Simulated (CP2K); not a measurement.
# IPEA1-xTB run of C2HClF2 (SMILES F/C=C(/F)Cl)

What is the energy difference between two shapes of C2HClF2 at IPEA1-xTB? 

Program for the calculation: CP2K 2026.2.

3 further runs of the same task are left out: 3 that didn't finish.

## 1. The system as given

C2HClF2 has 6 atoms, charge 0, and is taken as a singlet. SMILES: `F/C=C(/F)Cl`. The shape is that of a GFN2-xTB optimisation.

Bond lengths: F1–C2 1.333 Å, C2–C3 1.327 Å, C3–F4 1.337 Å, C3–Cl5 1.709 Å, C2–H6 1.079 Å. Angles: F1–C2–C3 121.8°, C2–C3–F4 119.2°, C2–C3–Cl5 126.7°, F4–C3–Cl5 114.0°, F1–C2–H6 114.2°, C3–C2–H6 124.0°.

## 2. Energy and forces at IPEA1-xTB

Contents of calc.inp:

```
&GLOBAL
  PROJECT calc
  RUN_TYPE ENERGY_FORCE
  PRINT_LEVEL MEDIUM
&END GLOBAL
&FORCE_EVAL
  METHOD QS
  &DFT
    &QS
      METHOD XTB
      EPS_DEFAULT 1.0E-10
      &XTB
        GFN_TYPE TBLITE
        &TBLITE
          METHOD IPEA1
        &END TBLITE
        CHECK_ATOMIC_CHARGES F
      &END XTB
    &END QS
    &POISSON
      PERIODIC NONE
      POISSON_SOLVER ANALYTIC
    &END POISSON
    &SCF
      SCF_GUESS ATOMIC
      EPS_SCF 1.0E-07
      MAX_SCF 150
      ADDED_MOS 8
      &DIAGONALIZATION
        ALGORITHM STANDARD
      &END DIAGONALIZATION
      &MIXING
        METHOD DIRECT_P_MIXING
        ALPHA 0.4
      &END MIXING
    &END SCF
    &PRINT
      &MOMENTS
        PERIODIC F
        REFERENCE COM
        MAX_MOMENT 1
      &END MOMENTS
      &MO ON
        ENERGIES T
        OCCUPATION_NUMBERS T
        NDIGITS 6
        &EACH
          QS_SCF 0
        &END EACH
        ADD_LAST NUMERIC
      &END MO
      &HIRSHFELD OFF
      &END HIRSHFELD
    &END PRINT
  &END DFT
  &SUBSYS
    &CELL
      ABC 15 13.8 15.4
      PERIODIC NONE
    &END CELL
    &COORD
      SCALED T
      F    0.40020633   0.56460652   0.50306688
      C    0.46665433   0.51768116   0.54219351
      C    0.53501967   0.48180072   0.49796429
      F    0.59979367   0.43539348   0.54067857
      Cl   0.55112967   0.48793913   0.38827338
      H    0.45947033   0.51193116   0.61172662
    &END COORD
  &END SUBSYS
  &PRINT
    &FORCES ON
    &END FORCES
  &END PRINT
&END FORCE_EVAL
```

Command:

```
$ OMP_NUM_THREADS=1 cp2k.psmp -i calc.inp -o calc.out
```

Standard output (excerpt; [...] marks lines left out):

```text
CP2K| version string:                                       CP2K version 2026.2
[...]
 GLOBAL| Method name                                                        CP2K
[...]
 GLOBAL| Run type                                                   ENERGY_FORCE
[...]
                             - Atoms:                                          6
[...]
                             - Spherical basis functions:                     31
[...]
 Number of electrons:                                                         30
[...]
  *** SCF run converged in    14 steps ***
[...]
  Fermi energy:                                                -0.27362942702245
[...]
 TB_DIPOLE| Moment [Debye]         -0.24131468      -0.00939173       1.11650640
 TB_DIPOLE| Derivative [a.u.]       0.00000000       0.00000000       0.00000000
[...]
 ENERGY| Total FORCE_EVAL ( QS ) energy [hartree]            -20.507490679988525
 FORCES| Atomic forces [hartree/bohr]
 FORCES|   Atom     x               y               z               |f|
 FORCES|      1  4.46156856E-03 -2.38502695E-03 -1.21687510E-03   5.20333859E-03
 FORCES|      2  9.08320870E-03 -4.38923400E-03 -5.98730223E-03   1.17310632E-02
 FORCES|      3 -8.27213125E-04  1.42707987E-03 -7.08189437E-03   7.27145559E-03
 FORCES|      4 -8.97203318E-03  6.79719798E-03 -1.28297685E-02   1.70675786E-02
 FORCES|      5 -3.25431772E-03 -1.97084309E-03  2.89958047E-02   2.92443413E-02
 FORCES|      6 -4.91213237E-04  5.20826193E-04 -1.87996456E-03   2.01167023E-03
 FORCES| Sum     6.25584654E-17  9.31329666E-17 -1.57642996E-16
 FORCES| Total atomic force                                       1.93490633E-16
[...]
```

Run time: 1.8 s. Hardware: 1 thread of Intel Xeon Platinum 8259CL at 2.50GHz (Skylake/Cascade Lake), shared host; peak memory 0.19 GiB.

## 3. The distorted shape

Contents of run.inp:

```
&global
    project run
    run_type ENERGY_FORCE
    print_level MEDIUM
&end
&force_eval
    method QUICKSTEP
    &dft
        # Quickstep
        &qs
            method XTB
            eps_default 1.0E-10
            &xtb
                gfn_type TBLITE
                &tblite
                    method IPEA1
                &end
                check_atomic_charges F
            &end
        &end
        # isolated system
        &poisson
            periodic NONE
            poisson_solver ANALYTIC
        &end
        # self-consistent field
        &scf
            scf_guess ATOMIC
            eps_scf 1.0E-07
            max_scf 150
            added_mos 8
            &diagonalization
                algorithm STANDARD
            &end
            &mixing
                method DIRECT_P_MIXING
                alpha 0.4
            &end
        &end
        # extra output
        &print
            &moments
                periodic F
                reference COM
                max_moment 1
            &end
            &mo ON
                energies T
                occupation_numbers T
                ndigits 6
                &each
                    qs_scf 0
                &end
                add_last NUMERIC
            &end
            &hirshfeld OFF
            &end
        &end
    &end
    &subsys
        # vacuum box
        &cell
            abc 15 13.7 15.5
            periodic NONE
        &end
        &coord
            SCALED T
            F    0.39965437   0.56379880   0.50226419
            C    0.46645803   0.51755595   0.54166032
            C    0.53145783   0.47959609   0.49499342
            F    0.60034563   0.43620120   0.54154155
            Cl   0.54996130   0.48875770   0.38755032
            H    0.46066543   0.51108500   0.61244968
        &end
    &end
    &print
        &forces ON
        &end
    &end
&end
```

Command:

```
$ OMP_NUM_THREADS=1 cp2k.psmp -i run.inp > run.out 2>&1
```

Standard output (excerpt; [...] marks lines left out):

```text
CP2K| version string:                                       CP2K version 2026.2
[...]
 GLOBAL| Method name                                                        CP2K
[...]
 GLOBAL| Run type                                                   ENERGY_FORCE
[...]
                             - Atoms:                                          6
[...]
                             - Spherical basis functions:                     31
[...]
 Number of electrons:                                                         30
[...]
  *** SCF run converged in    14 steps ***
[...]
  Fermi energy:                                                -0.27631336989350
[...]
 TB_DIPOLE| Moment [Debye]         -0.45946353       0.08777457       0.89868389
 TB_DIPOLE| Derivative [a.u.]       0.00000000       0.00000000       0.00000000
[...]
 ENERGY| Total FORCE_EVAL ( QS ) energy [hartree]            -20.502982795303193
 FORCES| Atomic forces [hartree/bohr]
 FORCES|   Atom     x               y               z               |f|
 FORCES|      1  1.44992934E-03 -2.00969710E-03  4.92508861E-03   5.51340868E-03
 FORCES|      2 -2.09194671E-03 -3.07958733E-03  7.21877819E-03   8.12224462E-03
 FORCES|      3  3.50331994E-02 -8.29826015E-03  1.62838939E-02   3.95139391E-02
 FORCES|      4 -3.00488665E-02  1.49422192E-02 -3.23193637E-02   4.65912606E-02
 FORCES|      5 -4.07592647E-03 -4.66185529E-03  2.80543394E-02   2.87296368E-02
 FORCES|      6 -2.66388997E-04  3.10718063E-03 -2.41627364E-02   2.43631559E-02
 FORCES| Sum    -1.24683250E-17 -1.27935856E-16  1.49186219E-16
 FORCES| Total atomic force                                       1.96925291E-16
[...]
```

Wall time 1.5 s (1 thread of Intel Xeon Platinum 8259CL at 2.50GHz (Skylake/Cascade Lake), shared host); peak memory 0.19 GiB.

## 4. Summary of results

At IPEA1-xTB:

| quantity | value |
| --- | --- |
| first shape: total energy | -20.50749 Eh |
| first shape: dipole moment (from atomic charges alone) | 1.14 D |
| first shape: HOMO energy | -11.99 eV |
| first shape: LUMO energy | -6.55 eV |
| first shape: HOMO–LUMO gap | 5.44 eV |
| first shape: largest force on an atom | 1.504 eV/Å |
| distorted shape: total energy | -20.50298 Eh |
| distorted shape: dipole moment (from atomic charges alone) | 1.01 D |
| distorted shape: HOMO energy | -12.09 eV |
| distorted shape: LUMO energy | -6.62 eV |
| distorted shape: HOMO–LUMO gap | 5.47 eV |
| distorted shape: largest force on an atom | 2.396 eV/Å |
| energy change with the atoms displaced | 0.123 eV |

With the atoms displaced the energy rises by 0.12 eV (11.8 kJ/mol). The first shape isn't relaxed at this level, so the change isn't measured from a minimum. The largest force (first shape) is 1.50 eV/Å: the shape isn't a stationary point for this species at this level. The dipole (first shape) comes from point charges on the atoms alone, without atomic dipoles, so it is partial. The dipole (distorted shape) comes from point charges on the atoms alone, without atomic dipoles, so it is partial.
